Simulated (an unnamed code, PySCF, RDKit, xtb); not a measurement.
# CH2ClSi+: a search for the lowest isomer, part 2 of 2

Given the formula CH2ClSi+ (charge +1) and nothing else, which arrangement of the atoms is the most stable in the gas at 298.15 K, and what are its properties?

xtb, the unnamed code and PySCF; isolated molecules. Earlier steps stand in the parts before.

### Step 12. Free energies and the winner

Energies in kcal/mol from c095; G adds the thermal terms to the CCSD(T)/def2-TZVPP energy. The columns left of the relaxed level are at the tight-binding geometries, except for labels with r, relaxed at the screening level.

| label | SMILES | spin | r2SCAN-D4/def2-SVP | r2SCAN-D4/def2-TZVP | HF/def2-TZVPP | MP2/def2-TZVPP | CCSD(T)/def2-TZVPP | G | share at equilibrium | T1 |
| --- | --- | --- | --- | --- | --- | --- | --- | --- | --- | --- |
| c095 | [CH2]1[Si][Cl]1 ‡ | singlet | 0.0 | 0.0 | 0.0 | 0.0 | 0.0 | 0.0 | 100.0 % | 0.014 |
| c661a | C=[Si+]Cl | singlet | 15.6 | 10.8 | 17.7 | 14.5 | 11.7 | 9.9 | < 0.1 % | 0.023 |
| c661art | [CH+]=[SiH]Cl | triplet | 35.3 | 32.1 | 6.2 | 40.4 | 39.6 | 35.0 | < 0.1 % | 0.016 |

‡ marks the bonded skeleton alone, with all bonds drawn single: no Lewis structure was assigned that passes a check against the bond lengths.

Lowest found: c095, `[CH2]1[Si][Cl]1` ‡, a singlet of point group Cs. Bond lengths: C1–Cl2 1.871 Å, C1–Si3 1.880 Å, Cl2–Si3 2.209 Å, C1–H4 1.089 Å, C1–H5 1.089 Å. Angles: C1–Cl2–Si3 54.1°, Cl2–C1–Si3 72.1°, C1–Si3–Cl2 53.7°, Cl2–C1–H4 108.2°, Cl2–C1–H5 108.2°, Si3–C1–H4 121.5°, Si3–C1–H5 121.5°, H4–C1–H5 113.8°.

```xyz
5

C    -0.4868   -0.0844   -0.4640
Cl   -1.1944   -1.5394    0.4762
Si    0.3742   -0.1658    1.2053
H    -0.0121   -0.4630   -1.3683
H    -1.2940    0.6219   -0.6542
```

‡ marks the bonded skeleton alone, with all bonds drawn single: no Lewis structure was assigned that passes a check against the bond lengths.

### Step 13. Density, orbitals and dipole (PBE0/def2-TZVPD)

input.yaml reads:

```yaml
basis:
  gaussian:
    orbitals: def2-TZVPD
crystal:
  periodic: [false, false, false]
  atoms:
    - {symbol: C, position_ang: [-0.486776, -0.084385, -0.463957]}
    - {symbol: Cl, position_ang: [-1.194434, -1.539399, 0.476154]}
    - {symbol: Si, position_ang: [0.374231, -0.165826, 1.205341]}
    - {symbol: H, position_ang: [-0.012077, -0.462956, -1.368339]}
    - {symbol: H, position_ang: [-1.293952, 0.621887, -0.654249]}
total_charge: 1
magnetization:
  spin_polarized: false
hamiltonian:
  xc: pbe0
output: {forces: true, orbitals: {seedname: orbitals}}
```

Started as:

```console
$ dft run input.yaml --threads 2 --pin off --max-ram 4350MiB --events-out events.jsonl --progress --plain --runs-dir runs
```

Output (excerpt; [...] marks lines left out):

```text
Warning: RAYON_NUM_THREADS=2 ignored (pool sized by the plan → 2); use --threads N
Functional definition: PBE0
  name "PBE0"
[...]
880 factors; their error is unknown
[...]
mean field -21452.86526105 eV, -788.3782570691 hartree, gradient 1.7e-5 eV, S^2 0.000000; 0 other end points of the search recorded, 0 dependent functions left out
[...]
reference -21452.86529015 eV, -788.3782581387 hartree; 19, 19 occupied and 125, 125 virtual orbitals, 880 factors
Total energy: -21452.86529015 eV, -788.3782581387 hartree
Atom 0 at    -0.486776    -0.084385    -0.463957 Å, force    -0.095135    -0.214788     0.155559 eV/Å
Atom 1 at    -1.194434    -1.539399     0.476154 Å, force     0.075711     0.180852    -0.138831 eV/Å
Atom 2 at     0.374231    -0.165826     1.205341 Å, force     0.001094     0.025677    -0.037017 eV/Å
Atom 3 at    -0.012077    -0.462956    -1.368339 Å, force     0.013151     0.000756     0.007902 eV/Å
Atom 4 at    -1.293952     0.621887    -0.654249 Å, force     0.005179     0.007503     0.012387 eV/Å
Dipole moment:     0.297080     0.396331    -0.068811 e Å
```

Run time: 2 s. Hardware: 2 threads of Arm Neoverse V2, shared host.

### Step 14. Frequencies after a tight-binding relaxation (GFN2-xTB)

start.xyz reads:

```xyz
5
c095
C     -0.486776    -0.084385    -0.463957
Cl    -1.194434    -1.539399     0.476154
Si     0.374231    -0.165826     1.205341
H     -0.012077    -0.462956    -1.368339
H     -1.293952     0.621887    -0.654249
```

Started as:

```console
$ xtb start.xyz --gfn 2 --ohess tight --chrg 1
```

Output (excerpt; [...] marks lines left out):

```text
* xtb version 6.7.1
[...]
          :  # basis functions                  26          :
[...]
          :  # electrons                        16          :
[...]
          :  Hamiltonian                  GFN2-xTB          :
[...]
          :  net charge                          1          :
          :  unpaired electrons                  0          :
[...]
   *** convergence criteria satisfied after 16 iterations ***
[...]
   *** GEOMETRY OPTIMIZATION CONVERGED AFTER 6 ITERATIONS ***
[...]
   *** convergence criteria satisfied after 3 iterations ***
[...]
         ::                     SUMMARY                     ::
         :::::::::::::::::::::::::::::::::::::::::::::::::::::
         :: total energy              -8.935409233870 Eh    ::
         :: gradient norm              0.000156275221 Eh/a0 ::
         :: HOMO-LUMO gap              2.833011008504 eV    ::
         ::.................................................::
         :: SCC energy                -8.983647770004 Eh    ::
         :: -> isotropic ES            0.110110652129 Eh    ::
         :: -> anisotropic ES         -0.011049416335 Eh    ::
         :: -> anisotropic XC         -0.005354013344 Eh    ::
         :: -> dispersion             -0.002276926644 Eh    ::
         :: repulsion energy           0.048238536134 Eh    ::
         :: add. restraining           0.000000000000 Eh    ::
         :: total charge               1.000000000000 e     ::
         :::::::::::::::::::::::::::::::::::::::::::::::::::::
[...]
         8        2.0000           -0.6297713             -17.1369 (HOMO)
         9                         -0.5256602             -14.3039 (LUMO)
[...]
     #   Z          covCN         q      C6AA      α(0)
     1   6          3.606    -0.102    23.037     6.936
     2  17          1.614     0.096    96.379    15.020
     3  14          1.606     0.677   173.707    28.043
     4   1          0.925     0.164     1.299     1.782
     5   1          0.925     0.164     1.299     1.782
[...]
          | TOTAL ENERGY               -8.935409233874 Eh   |
          | TOTAL ENTHALPY             -8.904364172037 Eh   |
          | TOTAL FREE ENERGY          -8.935896584420 Eh   |
          | GRADIENT NORM               0.000156117202 Eh/α |
[...]
```

### Step 15. Electronic excitations (TD-B3LYP/def2-SVPD)

An in-house driver calls PySCF's response routines at TD-B3LYP/def2-SVPD; it has no typed input.

Output:

```text
coarse grid: 5576 points
cycle   1  E = -788.3187100970  dE =  4.920e-01  |g| = 2.529e-01  |ddm| = 2.522e+00
cycle   2  E = -788.3260590807  dE = -7.349e-03  |g| = 2.300e-01  |ddm| = 1.001e+00
cycle   3  E = -788.3439838013  dE = -1.792e-02  |g| = 4.664e-02  |ddm| = 4.503e-01
cycle   4  E = -788.3445729083  dE = -5.891e-04  |g| = 1.315e-02  |ddm| = 8.068e-02
cycle   5  E = -788.3446167700  dE = -4.386e-05  |g| = 5.166e-03  |ddm| = 2.510e-02
cycle   6  E = -788.3446240470  dE = -7.277e-06  |g| = 2.055e-03  |ddm| = 8.330e-03
final grid: 45624 points
cycle   7  E = -788.4339569850  dE = -1.492e-06  |g| = 6.312e-03  |ddm| = 1.894e-02
cycle   8  E = -788.4339352506  dE =  2.173e-05  |g| = 1.074e-02  |ddm| = 1.777e-02
cycle   9  E = -788.4339676712  dE = -3.242e-05  |g| = 4.626e-04  |ddm| = 1.165e-02
cycle  10  E = -788.4339677453  dE = -7.413e-08  |g| = 9.665e-05  |ddm| = 7.922e-04
cycle  11  E = -788.4339677482  dE = -2.879e-09  |g| = 2.564e-05  |ddm| = 1.766e-04
cycle  12  E = -788.4339677484  dE = -2.126e-10  |g| = 6.672e-06  |ddm| = 4.864e-05
converged SCF energy = -788.4339677484

Static polarisability (au): isotropic 44.245, principal 35.900 44.771 52.064

Singlet excitations
state   eV       nm        f      main configurations
  1   3.9179    316.5   0.01962   H->L 0.96
  2   5.3728    230.8   0.00447   H-1->L 0.93
  3   5.5810    222.2   0.02100   H-2->L 0.95
  4   5.8804    210.8   0.00906   H->L+1 0.85, H->L+2 0.09
  5   6.2326    198.9   0.03003   H->L+2 0.83, H->L+1 0.09
  6   7.0291    176.4   0.00277   H-1->L+1 0.99
  7   7.2885    170.1   0.00416   H-1->L+2 0.95
  8   7.5505    164.2   0.01467   H-3->L 0.94

Triplet excitations (Tamm-Dancoff, eV): 2.6417 4.5299 4.8216
```

The roots found:

| excited state | energy (eV) | strength |
| --- | --- | --- |
| 1 | 3.918 | 0.0196 |
| 2 | 5.373 | 0.0045 |
| 3 | 5.581 | 0.0210 |
| 4 | 5.880 | 0.0091 |
| 5 | 6.233 | 0.0300 |
| 6 | 7.029 | 0.0028 |
| 7 | 7.288 | 0.0042 |
| 8 | 7.551 | 0.0147 |

### Step 16. NMR shieldings (GIAO PBE0/pcSseg-1)

An in-house driver calls PySCF's response routines at GIAO PBE0/pcSseg-1; it has no typed input.

Output:

```text
coarse grid: 5576 points
cycle   1  E = -788.2545803038  dE =  5.212e-01  |g| = 2.659e-01  |ddm| = 2.067e+00
cycle   2  E = -788.2647037197  dE = -1.012e-02  |g| = 2.295e-01  |ddm| = 8.395e-01
cycle   3  E = -788.2795984897  dE = -1.489e-02  |g| = 5.111e-02  |ddm| = 3.182e-01
cycle   4  E = -788.2801526930  dE = -5.542e-04  |g| = 1.842e-02  |ddm| = 6.522e-02
cycle   5  E = -788.2802342359  dE = -8.154e-05  |g| = 6.260e-03  |ddm| = 2.157e-02
cycle   6  E = -788.2802444607  dE = -1.022e-05  |g| = 1.442e-03  |ddm| = 5.844e-03
cycle   7  E = -788.2802450342  dE = -5.735e-07  |g| = 2.974e-04  |ddm| = 1.888e-03
final grid: 45624 points
cycle   8  E = -788.2961827067  dE = -1.200e-05  |g| = 4.324e-03  |ddm| = 1.007e-02
cycle   9  E = -788.2961800388  dE =  2.668e-06  |g| = 4.960e-03  |ddm| = 6.412e-03
cycle  10  E = -788.2961863244  dE = -6.286e-06  |g| = 9.365e-04  |ddm| = 4.304e-03
cycle  11  E = -788.2961865138  dE = -1.895e-07  |g| = 2.105e-04  |ddm| = 9.647e-04
cycle  12  E = -788.2961865272  dE = -1.338e-08  |g| = 2.443e-05  |ddm| = 2.638e-04
cycle  13  E = -788.2961865274  dE = -1.489e-10  |g| = 5.906e-06  |ddm| = 3.090e-05
converged SCF energy = -788.2961865274

GIAO shielding tensors (ppm)
atom      isotropic    diamagn.    paramagn.     s11        s22        s33       span
  0 C      106.389     259.472    -153.083     78.998    108.811    131.358     52.359
  1 Cl     849.607    1145.373    -295.766    399.240    753.794   1395.788    996.548
  2 Si     115.445     871.375    -755.930   -572.299    407.895    510.739   1083.038
  3 H       26.459      28.797      -2.339     21.457     24.962     32.958     11.500
  4 H       26.459      28.579      -2.121     21.457     24.962     32.957     11.500
```

Isotropic shieldings (absolute, not shifts):

| atoms | shielding (ppm) |
| --- | --- |
| C1 | 106.4 |
| Cl2 | 849.6 |
| Si3 | 115.4 |
| H4 | 26.46 |
| H5 | 26.46 |

### Step 17. One electron fewer at the same geometry (PBE0/def2-TZVPD)

input.yaml reads:

```yaml
basis:
  gaussian: {orbitals: def2-TZVPD}
crystal:
  periodic: [false, false, false]
  atoms:
    - symbol: C
      position_ang: [-0.486776, -0.084385, -0.463957]
    - symbol: Cl
      position_ang: [-1.194434, -1.539399, 0.476154]
    - symbol: Si
      position_ang: [0.374231, -0.165826, 1.205341]
    - symbol: H
      position_ang: [-0.012077, -0.462956, -1.368339]
    - symbol: H
      position_ang: [-1.293952, 0.621887, -0.654249]
total_charge: 2
magnetization: {spin_polarized: true, initial_magnetization: 1}
hamiltonian: {xc: {name: PBE0}}
```

Started as:

```console
$ dft run input.yaml --threads 2 --pin off --max-ram 4350MiB --events-out events.jsonl --progress --plain --runs-dir runs
```

Output:

```text
Warning: RAYON_NUM_THREADS=2 ignored (pool sized by the plan → 2); use --threads N
[... 2 set-up lines as earlier in the session ...]
  parameter a = 0.25
  parameter kappa = 0.804
  parameter beta = 0.06672455060314922
  exchange = (1 - a)*pbe_x(kappa = kappa, mu = beta*pi^2/3) + a*exact_x
  correlation = pbe_c(beta = beta)
880 factors; their error is unknown
mean field evaluation 1: about -21415.9894 eV, gradient 6.2e1 eV
mean field evaluation 2: about -21310.0963 eV, gradient 1.2e2 eV
mean field evaluation 4: about -21434.8777 eV, gradient 1.6e1 eV
mean field evaluation 8: about -21436.2793 eV, gradient 2.5e-1 eV
mean field evaluation 16: about -21436.3080 eV, gradient 2.5e-3 eV
mean field -21436.30799138 eV, -787.7697886316 hartree, gradient 3.9e-5 eV, S^2 0.761405; 0 other end points of the search recorded, 0 dependent functions left out
reference -21436.30801844 eV, -787.7697896261 hartree; 19, 18 occupied and 125, 126 virtual orbitals, 880 factors
Total energy: -21436.30801844 eV, -787.7697896261 hartree
```

Run time: 2.9 s. Hardware: 2 threads of Arm Neoverse V2, shared host.

Difference from the parent: 16.56 eV.

### Step 18. One electron more at the same geometry (PBE0/def2-TZVPD)

input.yaml: that of step 17 with these lines changed.

```diff
@@ -1,3 +1,4 @@
 basis:
-  gaussian: {orbitals: def2-TZVPD}
+  gaussian:
+    orbitals: def2-TZVPD
 crystal:
@@ -15,4 +16,8 @@
       position_ang: [-1.293952, 0.621887, -0.654249]
-total_charge: 2
-magnetization: {spin_polarized: true, initial_magnetization: 1}
-hamiltonian: {xc: {name: PBE0}}
+magnetization:
+  spin_polarized: true
+  initial_magnetization: 1
+hamiltonian:
+  xc: pbe0
+scf:
+  lower_state_search: off
```

Started as:

```console
$ dft run input.yaml --threads 2 --pin off --max-ram 4350MiB --events-out events.jsonl --progress --plain --runs-dir runs
```

Output (excerpt; [...] marks lines left out):

```text
Warning: RAYON_NUM_THREADS=2 ignored (pool sized by the plan → 2); use --threads N
[... 2 set-up lines as earlier in the session ...]
[...]
880 factors; their error is unknown
[...]
mean field -21459.67828702 eV, -788.6286311555 hartree, gradient 9.9e-6 eV, S^2 0.759491; 0 other end points of the search recorded, 0 dependent functions left out
reference -21459.67832060 eV, -788.6286323897 hartree; 20, 19 occupied and 124, 125 virtual orbitals, 880 factors
Total energy: -21459.67832060 eV, -788.6286323897 hartree
Checks for a lower state left out: stability, starts, cluster_reference, orbital_swaps, neighbouring_geometries, increment
```

Run time: 1.9 s. Hardware: 2 threads of Arm Neoverse V2, shared host.

Parent less the species with the added electron: 6.81 eV.

### Step 19. The triplet at the same geometry (PBE0/def2-TZVPD)

input.yaml reads:

```yaml
crystal:
  periodic: [false, false, false]
  atoms:
    - {symbol: C, position_ang: [-0.486776, -0.084385, -0.463957]}
    - {symbol: Cl, position_ang: [-1.194434, -1.539399, 0.476154]}
    - {symbol: Si, position_ang: [0.374231, -0.165826, 1.205341]}
    - {symbol: H, position_ang: [-0.012077, -0.462956, -1.368339]}
    - {symbol: H, position_ang: [-1.293952, 0.621887, -0.654249]}
basis:
  gaussian: {orbitals: def2-TZVPD}
hamiltonian: {xc: {name: PBE0}}
total_charge: 1
magnetization: {spin_polarized: true, initial_magnetization: 2}
```

Started as:

```console
$ dft run input.yaml --threads 2 --pin off --max-ram 4350MiB --events-out events.jsonl --progress --plain --runs-dir runs
```

Output (excerpt; [...] marks lines left out):

```text
Warning: RAYON_NUM_THREADS=2 ignored (pool sized by the plan → 2); use --threads N
[... 7 set-up lines as earlier in the session ...]
880 factors; their error is unknown
mean field evaluation 1: about -21429.0551 eV, gradient 5.8e1 eV
mean field evaluation 2: about -21334.3176 eV, gradient 1.2e2 eV
mean field evaluation 4: about -21449.1626 eV, gradient 1.4e1 eV
mean field evaluation 8: about -21450.2924 eV, gradient 1.5e-1 eV
mean field evaluation 16: about -21450.3201 eV, gradient 8.8e-4 eV
mean field -21450.32008347 eV, -788.2847235182 hartree, gradient 7.4e-5 eV, S^2 2.005462; 0 other end points of the search recorded, 0 dependent functions left out
reference -21450.32011406 eV, -788.2847246427 hartree; 20, 18 occupied and 124, 126 virtual orbitals, 880 factors
Total energy: -21450.32011406 eV, -788.2847246427 hartree
```

Run time: 3 s. Hardware: 2 threads of Arm Neoverse V2, shared host.

It lies 2.55 eV above the singlet.

### Step 20. Stability of the closed-shell solution (PBE0/def2-SVP)

start.xyz: that of step 14 with these lines changed.

```diff
@@ -1,3 +1,3 @@
 5
-c095
+CH2ClSi
 C     -0.486776    -0.084385    -0.463957
```

input.py reads:

```python
from pyscf import gto, dft

mol = gto.M(
    atom='start.xyz',
    max_memory=3100,
    verbose=3,
    charge=1,
    basis='def2-svp',
)

mf = dft.RKS(mol)
mf.xc = 'pbe0'
mf = mf.density_fit(auxbasis='def2-universal-jkfit')
mf.grids.level = 3
mf.max_cycle = 100
mf.kernel()
if not mf.converged:
    mf = mf.newton().run(mf.mo_coeff, mf.mo_occ)

etot = mf.e_tot
print(f'total energy: {etot:.8f} hartree')
mo_i, mo_e, stable_i, stable_e = mf.stability(internal=True, external=True, return_status=True)
print('stable: internal', stable_i, 'external', stable_e)
```

Started as:

```console
$ OMP_NUM_THREADS=2 python input.py
```

Output:

```text
converged SCF energy = -788.068759120132
total energy: -788.06875912 hartree
<class 'pyscf.df.df_jk.DFRKS'> wavefunction is stable in the internal stability analysis
<class 'pyscf.df.df_jk.DFRKS'> wavefunction is stable in the real -> complex stability analysis
<class 'pyscf.df.df_jk.DFRKS'> wavefunction is stable in the RHF/RKS -> UHF/UKS stability analysis
stable: internal True external True
```

### Step 21. Results

The summary covers parts 1 to 2.

| quantity | value |
| --- | --- |
| lowest structure found | [CH2]1[Si][Cl]1 ‡, singlet, Cs |
| next finalist | C=[Si+]Cl, singlet, 9.9 kcal/mol higher in G |
| share at equilibrium, among the finalists | 100.0 % |
| funnel | 14 starts, 9 minima at GFN2-xTB, 8 screening runs, 1 rescued, 3 relaxed, 3 ranked |
| harmonic wavenumbers, lowest and highest (r2SCAN-D4/def2-TZVP) | 369 and 3188 cm⁻¹ |
| rotational constants, same geometry | 0.5357, 0.2152, 0.1583 cm⁻¹ |
| HOMO energy (PBE0/def2-TZVPD) | -14.21 eV |
| LUMO energy (PBE0/def2-TZVPD) | -8.90 eV |
| HOMO–LUMO gap (PBE0/def2-TZVPD) | 5.31 eV |
| lowest excitation (TD-B3LYP/def2-SVPD) | 3.92 eV (f = 0.020) |
| strongest of the states computed, same level | 6.23 eV (f = 0.030) |
| lowest triplet excitation, same level, Tamm-Dancoff | 2.64 eV |
| vertical ionisation energy | 16.56 eV |
| vertical recombination energy (electron added) | 6.81 eV |
| vertical triplet less singlet | +2.55 eV |

What this shows: `[CH2]1[Si][Cl]1` ‡ comes out lowest. It came from a random start; the drawn patterns missed it. Among the finalists first place is clear (9.9 kcal/mol); structures outside the list aren't covered. r2SCAN-D4/def2-SVP, r2SCAN-D4/def2-TZVP, HF/def2-TZVPP and MP2/def2-TZVPP already put its bonding pattern lowest among the structures in one piece. A large T1 diagnostic among the finalists warns that one reference determinant may not suffice. It concerns: the finalist C=[Si+]Cl (singlet). The search is not exhaustive (a finite list of starts, one conformer a finalist), so a lower isomer can't be ruled out.

‡ marks the bonded skeleton alone, with all bonds drawn single: no Lewis structure was assigned that passes a check against the bond lengths.
